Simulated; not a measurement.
Candidate structures of SiO2, relaxed level by level: SiO2 (Ima2, No. 46, 12 atoms in the cell; start mp-555251; a measured phase of this formula has another space group); SiO2 (model structure, started from the brookite type, Pbca, No. 61, 24 atoms in the cell); quartz-high SiO2 (high-temperature phase); α-quartz (SiO2). Levels: LDA (PAW), PBEsol (plane waves, PAW), r²SCAN (PAW).

Problem. Rank the structures in energy at 0 K, level by level.

Solution. Lowest: LDA, α-quartz (SiO2); PBEsol, α-quartz (SiO2) (within 10 meV/atom of SiO2 (Ima2, No. 46, 12 atoms in the cell; start mp-555251; a measured phase of this formula has another space group), too close to call); r²SCAN, α-quartz (SiO2). Energies above the lowest of these candidates, meV/atom:

```
structure                                                                                                             LDA  PBEsol  r²SCAN
--------------------------------------------------------------------------------------------------------------------  ---  ------  ------
α-quartz (SiO2)                                                                                                         0       0       0
quartz-high SiO2 (high-temperature phase)                                                                              13       7      10
SiO2 (Ima2, No. 46, 12 atoms in the cell; start mp-555251; a measured phase of this formula has another space group)   22       4      17
SiO2 (model structure, started from the brookite type, Pbca, No. 61, 24 atoms in the cell)                             62     122     200
```

Started from a measured cell: quartz-high SiO2 (high-temperature phase). Started from the quartz prototype: α-quartz (SiO2).

Static-lattice energies; unlike cells have unlike k meshes, which leaves some meV/atom of uncertainty, and other structures than these can lie lower.

Note: symmetry holds quartz-high SiO2 in the static calculation, where it need not be a minimum. Note: the relaxation could not lower the start's symmetry, so the cell can be a saddle point above a distorted one.

A model structure was made by putting elements into a prototype or built by hand; it is no filed structure, need not be a known phase, and can be a saddle point held by its symmetry.

A start named mp-… is a Materials Project structure, which need not be a measured phase.
